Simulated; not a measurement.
Input (B3LYP/def2-TZVPD):

Input:
```yaml
crystal:
  periodic: [false, false, false]
  atoms:
    - {symbol: C, position_ang: [1.52595049, 0.66962465, -0.00514131]}
    - {symbol: C, position_ang: [0.01306672, 0.83177596, 0.01107469]}
    - {symbol: S, position_ang: [-0.76842299, -0.82795444, -0.00401662]}
    - {symbol: H, position_ang: [-2.04530251, -0.41196503, 0.01342695]}
    - {symbol: H, position_ang: [-0.30620621, 1.36414052, 0.90638732]}
    - {symbol: H, position_ang: [-0.32262366, 1.38796375, -0.86351038]}
    - {symbol: H, position_ang: [2.00875442, 1.64843170, 0.00355520]}
    - {symbol: H, position_ang: [1.87121493, 0.11325855, 0.86772264]}
    - {symbol: H, position_ang: [1.85482770, 0.13703792, -0.89891611]}
basis:
  gaussian:
    orbitals: def2-TZVPD
hamiltonian:
  xc: {name: B3LYP}
magnetization: {spin_polarized: true, initial_magnetization: 2}
```

Output:

```
WARN dft: RAYON_NUM_THREADS=4 ignored (pool sized by the plan → 4); use --threads N
Functional definition: B3LYP
integrals: 0.07 GiB planned
950 factors; their error is unknown
mean field: 0.97 GiB planned
mean field evaluation 1: about -12994.3359 eV, gradient 4.5e1 eV
mean field evaluation 2: about -12960.6483 eV, gradient 8.1e1 eV
mean field evaluation 4: about -13004.1268 eV, gradient 6.5e0 eV
mean field evaluation 8: about -13004.3779 eV, gradient 2.4e-1 eV
mean field evaluation 16: about -13004.3788 eV, gradient 8.6e-4 eV
mean field evaluation 32: about -13004.3788 eV, gradient 8.8e-6 eV
mean field -13004.37881721 eV, -477.9021068479 hartree, gradient 3.6e-5 eV, S^2 2.004756; 3 other end points of the search recorded, 0 dependent functions left out
reference -13004.37911587 eV, -477.9021178235 hartree; 18, 16 occupied and 156, 158 virtual orbitals, 950 factors
Total energy: -13004.37911587 eV, -477.9021178235 hartree
```
